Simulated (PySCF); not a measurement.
Gas-phase reaction: 2 SiH2Cl2 + 2 C4H6 (cyclic) → 2 vinylsilane + C2Cl4 + 2 CH2

Method: PySCF energies plus ideal-gas RRHO corrections (1 bar). † marks an energy on the PBE0/def2-TZVP geometry and frequencies; other levels use their own. Open shells (unrestricted): CH2 (multiplicity 3); the rest are closed-shell singlets. The harmonic model lacks anharmonicity and excited electronic states, which grow with temperature; levels with a mode under 35 cm⁻¹ are left out. Internal rotation in vinylsilane is treated as a harmonic vibration of one conformer, which makes the entropy rough. Soft modes under 120 cm⁻¹ make the harmonic entropy rough for C2Cl4.

ΔH° and ΔS° at 298 K: BLYP/def2-TZVP† 1176 kJ, 206 J/K; HF/def2-TZVP† 1015 kJ, 206 J/K; PBE/def2-SVP 1251 kJ, 210 J/K; PBE/def2-TZVP† 1232 kJ, 206 J/K; PBE0/def2-QZVP† 1251 kJ, 206 J/K.

With the heat capacities included, give log10 K (1 bar) at 600, 1600, 1800, 2000, 2500 K from BLYP/def2-TZVP†, HF/def2-TZVP†, PBE/def2-SVP, PBE/def2-TZVP†, PBE0/def2-QZVP†.


```
T (K)  BLYP/def2-TZVP†  HF/def2-TZVP†  PBE/def2-SVP  PBE/def2-TZVP†  PBE0/def2-QZVP†
-----  ---------------  -------------  ------------  --------------  ---------------
600              -91.1          -77.0         -97.4           -96.0            -97.6
1600             -26.1          -20.9         -28.5           -28.0            -28.6
1800             -21.8          -17.1         -23.9           -23.5            -24.0
2000             -18.4          -14.1         -20.2           -19.8            -20.3
2500             -12.2           -8.8         -13.6           -13.3            -13.7
```
